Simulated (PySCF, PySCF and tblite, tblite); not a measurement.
# C₃H₆FNO: conformers and averaged spectra, part 2 of 3

PySCF and tblite. Atoms count from 0.

## Step 5: Shieldings, conformer 2: PBE0/pcSseg-1

The job: settings as JSON, then the geometry in Å.

```
{"job": {"xc": "PBE0", "basis": "pcSseg-1", "kind": "nmr", "pop": false}, "charge": 0, "multiplicity": 1}
N     -0.278982     1.708704     0.157890
C     -0.303216     0.462168     0.027655
C      0.900297    -0.454067     0.000313
O      2.066132     0.320063     0.149175
C     -1.639917    -0.217256    -0.115235
F     -1.513343    -1.574845    -0.268968
H      0.661865     2.087149     0.250869
H      0.897917    -1.002623    -0.953125
H      0.796923    -1.189301     0.811914
H      2.833372    -0.259233     0.130576
H     -2.169499     0.163714    -0.993834
H     -2.250351    -0.045159     0.776743
```

The program printed:

```text
coarse grid: 10216 points
cycle   1  E = -347.1413865114  dE =  7.791e-01  |g| = 7.824e-01  |ddm| = 2.988e+00
cycle   2  E = -346.9790672070  dE =  1.623e-01  |g| = 1.218e+00  |ddm| = 1.550e+00
cycle   3  E = -347.2478191471  dE = -2.688e-01  |g| = 1.477e-01  |ddm| = 1.050e+00
cycle   4  E = -347.2518651397  dE = -4.046e-03  |g| = 6.682e-02  |ddm| = 1.542e-01
cycle   5  E = -347.2527285710  dE = -8.634e-04  |g| = 1.230e-02  |ddm| = 6.064e-02
cycle   6  E = -347.2527590084  dE = -3.044e-05  |g| = 3.539e-03  |ddm| = 1.376e-02
cycle   7  E = -347.2527616861  dE = -2.678e-06  |g| = 4.253e-04  |ddm| = 3.199e-03
final grid: 99664 points
cycle   8  E = -347.3028605693  dE = -3.358e-05  |g| = 8.742e-03  |ddm| = 2.293e-02
cycle   9  E = -347.3028510663  dE =  9.503e-06  |g| = 1.160e-02  |ddm| = 1.435e-02
cycle  10  E = -347.3028757725  dE = -2.471e-05  |g| = 9.784e-04  |ddm| = 7.999e-03
cycle  11  E = -347.3028759474  dE = -1.749e-07  |g| = 1.472e-04  |ddm| = 8.599e-04
cycle  12  E = -347.3028759512  dE = -3.863e-09  |g| = 4.427e-05  |ddm| = 1.406e-04
cycle  13  E = -347.3028759514  dE = -2.093e-10  |g| = 2.950e-05  |ddm| = 5.666e-05
converged SCF energy = -347.3028759514

GIAO shielding tensors (ppm)
atom      isotropic    diamagn.    paramagn.     s11        s22        s33       span
  0 N      -62.954     322.995    -385.949   -409.225    -68.883    289.246    698.472
  1 C        5.987     254.513    -248.526   -107.831     14.959    110.833    218.664
  2 C      120.176     246.358    -126.182     93.546    113.818    153.162     59.616
  3 O      324.131     386.450     -62.319    287.748    301.942    382.702     94.954
  4 C       97.987     240.027    -142.040     66.996     78.224    148.741     81.744
  5 F      450.138     473.250     -23.112    423.518    435.623    491.273     67.754
  6 H       20.134      33.069     -12.935     11.132     21.811     27.460     16.328
  7 H       27.087      29.989      -2.902     21.963     27.362     31.937      9.974
  8 H       27.092      29.998      -2.906     21.981     27.373     31.921      9.941
  9 H       30.784      30.278       0.506     20.890     27.325     44.137     23.248
 10 H       26.232      27.129      -0.897     22.403     26.241     30.051      7.648
 11 H       26.232      27.134      -0.903     22.420     26.240     30.036      7.616
```

Wall time 7.3 s (1 thread of AMD EPYC 7B13, shared host); peak memory 0.62 GiB.

In short: HOMO -7.55 eV, LUMO -0.01 eV; dipole 2.25 D.

## Step 6: Single-point energy, conformer 2: B3LYP/def2-TZVP

Changed since step 5:

```diff
@@ -1,2 +1,2 @@
-{"job": {"xc": "PBE0", "basis": "pcSseg-1", "kind": "nmr", "pop": false}, "charge": 0, "multiplicity": 1}
+{"job": {"xc": "B3LYP", "basis": "def2-TZVP", "kind": "sp"}, "charge": 0, "multiplicity": 1}
 N     -0.278982     1.708704     0.157890
```

The program printed:

```text
coarse grid: 10216 points
cycle   1  E = -347.7324276474  dE =  7.601e-01  |g| = 8.751e-01  |ddm| = 2.548e+00
cycle   2  E = -347.4506865549  dE =  2.817e-01  |g| = 1.512e+00  |ddm| = 2.432e+00
cycle   3  E = -347.8619014371  dE = -4.112e-01  |g| = 1.635e-01  |ddm| = 1.805e+00
cycle   4  E = -347.8664090925  dE = -4.508e-03  |g| = 8.937e-02  |ddm| = 1.690e-01
cycle   5  E = -347.8679525802  dE = -1.543e-03  |g| = 2.049e-02  |ddm| = 7.982e-02
cycle   6  E = -347.8680346156  dE = -8.204e-05  |g| = 5.208e-03  |ddm| = 2.357e-02
cycle   7  E = -347.8680400819  dE = -5.466e-06  |g| = 7.133e-04  |ddm| = 5.354e-03
final grid: 99664 points
cycle   8  E = -347.8647039704  dE = -7.387e-05  |g| = 5.575e-03  |ddm| = 6.683e-02
cycle   9  E = -347.8647004433  dE =  3.527e-06  |g| = 7.128e-03  |ddm| = 9.631e-03
cycle  10  E = -347.8647100353  dE = -9.592e-06  |g| = 9.926e-04  |ddm| = 5.393e-03
cycle  11  E = -347.8647101652  dE = -1.298e-07  |g| = 3.330e-04  |ddm| = 1.050e-03
cycle  12  E = -347.8647101853  dE = -2.009e-08  |g| = 7.517e-05  |ddm| = 3.294e-04
cycle  13  E = -347.8647101858  dE = -5.492e-10  |g| = 5.601e-05  |ddm| = 8.307e-05
cycle  14  E = -347.8647101864  dE = -6.406e-10  |g| = 5.977e-06  |ddm| = 4.009e-05
converged SCF energy = -347.8647101864
```

It took 8.9 s on 1 thread of AMD EPYC 7B13, shared host; peak memory 0.77 GiB.

This run: HOMO -7.35 eV, LUMO -0.35 eV; dipole 2.33 D.

## Step 7: Couplings, conformer 1: B3LYP/pcJ-1+6-31G*

The job: settings as JSON, then the geometry in Å.

```
{"job": {"xc": "B3LYP", "basis": {"default": "6-31G*", "H": "pcJ-1", "F": "pcJ-1"}, "nuclei": ["H", "F", "P", "Si", "B"], "kind": "j"}, "charge": 0, "multiplicity": 1}
N     -0.216541     1.638830    -0.110530
C      0.147977     0.441439    -0.005035
C     -0.763667    -0.739204     0.265010
O     -2.121200    -0.381976     0.271853
C      1.615271     0.135721    -0.134332
F      1.846209    -1.192444    -0.384621
H     -1.215279     1.782811     0.039837
H     -0.542065    -1.133325     1.261617
H     -0.555708    -1.534093    -0.464363
H     -2.380703    -0.110783    -0.616534
H      2.129015     0.380088     0.802386
H      2.057890     0.712249    -0.951317
```

The program printed:

```text
coarse grid: 10216 points
cycle   1  E = -347.6195525209  dE =  7.692e-01  |g| = 8.426e-01  |ddm| = 3.021e+00
cycle   2  E = -347.3934350964  dE =  2.261e-01  |g| = 1.381e+00  |ddm| = 1.734e+00
cycle   3  E = -347.7435695897  dE = -3.501e-01  |g| = 1.688e-01  |ddm| = 1.184e+00
cycle   4  E = -347.7493263636  dE = -5.757e-03  |g| = 7.532e-02  |ddm| = 1.947e-01
cycle   5  E = -347.7504571866  dE = -1.131e-03  |g| = 1.944e-02  |ddm| = 7.158e-02
cycle   6  E = -347.7505394324  dE = -8.225e-05  |g| = 3.919e-03  |ddm| = 2.183e-02
cycle   7  E = -347.7505427422  dE = -3.310e-06  |g| = 4.677e-04  |ddm| = 3.709e-03
final grid: 99664 points
cycle   8  E = -347.7193965370  dE = -6.204e-05  |g| = 6.225e-03  |ddm| = 1.913e-02
cycle   9  E = -347.7193921998  dE =  4.337e-06  |g| = 8.176e-03  |ddm| = 1.120e-02
cycle  10  E = -347.7194048401  dE = -1.264e-05  |g| = 9.878e-04  |ddm| = 6.062e-03
cycle  11  E = -347.7194049873  dE = -1.472e-07  |g| = 2.195e-04  |ddm| = 8.027e-04
cycle  12  E = -347.7194049942  dE = -6.883e-09  |g| = 8.383e-05  |ddm| = 1.807e-04
cycle  13  E = -347.7194049955  dE = -1.355e-09  |g| = 3.036e-05  |ddm| = 8.694e-05
cycle  14  E = -347.7194049957  dE = -1.986e-10  |g| = 6.617e-06  |ddm| = 2.709e-05
converged SCF energy = -347.7194049957

Indirect spin-spin couplings (Hz)
  i      j    bonds     total        FC       PSO       DSO        SD
  5 F    6 H    4      7.567     8.464     0.983    -1.689    -0.191
  5 F    8 H    4      4.763     4.995    -1.613     1.392    -0.011
  5 F    9 H    5     -0.701    -0.338     0.527    -0.804    -0.085
  5 F   10 H    2     54.951    49.226    10.416    -1.189    -3.501
  5 F   11 H    2     54.642    48.965    10.395    -1.242    -3.477
  6 H    7 H    4     -3.231    -2.815     0.696    -1.112         -
  6 H    8 H    4     -2.252    -1.675     1.033    -1.610         -
  6 H    9 H    5      0.627    -0.027    -1.548     2.202         -
  6 H   10 H    4     -3.822    -3.085     1.184    -1.921         -
  6 H   11 H    4     -2.928    -2.135     1.296    -2.088         -
  7 H    8 H    2    -19.545   -19.284     1.483    -1.745         -
  7 H    9 H    3     15.176    16.527     3.143    -4.494         -
  7 H   10 H    4     -1.420    -1.499    -0.189     0.267         -
  7 H   11 H    4     -2.066    -1.520     1.276    -1.822         -
  8 H    9 H    3      2.390     2.515     0.516    -0.642         -
  8 H   10 H    4     -1.885    -1.488     1.057    -1.454         -
  8 H   11 H    4     -0.714    -0.425     0.731    -1.021         -
  9 H   10 H    5     -0.351     0.110     1.026    -1.487         -
  9 H   11 H    5     -0.307    -0.049     0.521    -0.778         -
 10 H   11 H    2    -17.272   -16.721     1.560    -2.111         -
```

Wall time 12 s (1 thread of AMD EPYC 7B13, shared host); peak memory 0.73 GiB.

This run: HOMO -7.13 eV, LUMO -0.24 eV; dipole 0.74 D.

## Step 8: Couplings, conformer 2: B3LYP/pcJ-1+6-31G*

The job: settings as JSON, then the geometry in Å.

```
{"job": {"xc": "B3LYP", "basis": {"default": "6-31G*", "H": "pcJ-1", "F": "pcJ-1"}, "nuclei": ["H", "F", "P", "Si", "B"], "kind": "j"}, "charge": 0, "multiplicity": 1}
N     -0.278982     1.708704     0.157890
C     -0.303216     0.462168     0.027655
C      0.900297    -0.454067     0.000313
O      2.066132     0.320063     0.149175
C     -1.639917    -0.217256    -0.115235
F     -1.513343    -1.574845    -0.268968
H      0.661865     2.087149     0.250869
H      0.897917    -1.002623    -0.953125
H      0.796923    -1.189301     0.811914
H      2.833372    -0.259233     0.130576
H     -2.169499     0.163714    -0.993834
H     -2.250351    -0.045159     0.776743
```

The program printed:

```text
coarse grid: 10216 points
cycle   1  E = -347.6174446945  dE =  7.727e-01  |g| = 8.461e-01  |ddm| = 3.010e+00
cycle   2  E = -347.3837556100  dE =  2.337e-01  |g| = 1.387e+00  |ddm| = 1.717e+00
cycle   3  E = -347.7426003883  dE = -3.588e-01  |g| = 1.799e-01  |ddm| = 1.185e+00
cycle   4  E = -347.7491918924  dE = -6.592e-03  |g| = 7.479e-02  |ddm| = 1.968e-01
cycle   5  E = -347.7502957232  dE = -1.104e-03  |g| = 1.721e-02  |ddm| = 6.716e-02
cycle   6  E = -347.7503603343  dE = -6.461e-05  |g| = 3.930e-03  |ddm| = 1.889e-02
cycle   7  E = -347.7503637136  dE = -3.379e-06  |g| = 5.355e-04  |ddm| = 3.727e-03
final grid: 99664 points
cycle   8  E = -347.7185930282  dE = -6.388e-05  |g| = 6.310e-03  |ddm| = 2.050e-02
cycle   9  E = -347.7185880658  dE =  4.962e-06  |g| = 8.510e-03  |ddm| = 1.096e-02
cycle  10  E = -347.7186011554  dE = -1.309e-05  |g| = 9.338e-04  |ddm| = 6.002e-03
cycle  11  E = -347.7186012917  dE = -1.363e-07  |g| = 2.144e-04  |ddm| = 7.727e-04
cycle  12  E = -347.7186012985  dE = -6.776e-09  |g| = 9.150e-05  |ddm| = 1.912e-04
cycle  13  E = -347.7186013001  dE = -1.640e-09  |g| = 3.257e-05  |ddm| = 9.463e-05
cycle  14  E = -347.7186013003  dE = -2.325e-10  |g| = 5.911e-06  |ddm| = 2.807e-05
converged SCF energy = -347.7186013003

Indirect spin-spin couplings (Hz)
  i      j    bonds     total        FC       PSO       DSO        SD
  5 F    6 H    4      8.507     9.489     0.903    -1.690    -0.196
  5 F    7 H    4      3.244     3.103    -0.780     0.977    -0.056
  5 F    8 H    4      3.157     2.986    -0.720     0.953    -0.062
  5 F    9 H    5     -0.436    -0.203     0.710    -0.983     0.041
  5 F   10 H    2     54.474    48.782    10.399    -1.208    -3.499
  5 F   11 H    2     54.498    48.806    10.399    -1.205    -3.502
  6 H    7 H    4     -3.011    -2.504     0.886    -1.392         -
  6 H    8 H    4     -3.009    -2.501     0.891    -1.399         -
  6 H    9 H    5     -0.929    -0.205     1.510    -2.234         -
  6 H   10 H    4     -3.807    -3.045     1.248    -2.010         -
  6 H   11 H    4     -3.876    -3.117     1.241    -2.001         -
  7 H    8 H    2    -17.583   -17.349     1.461    -1.695         -
  7 H    9 H    3      1.340     1.541     0.685    -0.887         -
  7 H   10 H    4     -1.190    -1.077     0.262    -0.375         -
  7 H   11 H    4     -2.075    -1.570     1.264    -1.769         -
  8 H    9 H    3      1.304     1.508     0.690    -0.894         -
  8 H   10 H    4     -2.040    -1.529     1.271    -1.781         -
  8 H   11 H    4     -1.220    -1.127     0.211    -0.304         -
  9 H   10 H    5     -0.244     0.244     1.113    -1.600         -
  9 H   11 H    5     -0.268     0.216     1.106    -1.589         -
 10 H   11 H    2    -17.807   -17.264     1.568    -2.111         -
```

It took 11 s on 1 thread of AMD EPYC 7B13, shared host; peak memory 0.72 GiB.

In short: HOMO -7.03 eV, LUMO 0.01 eV; dipole 2.13 D.

(Continued in part 3 of 3.)
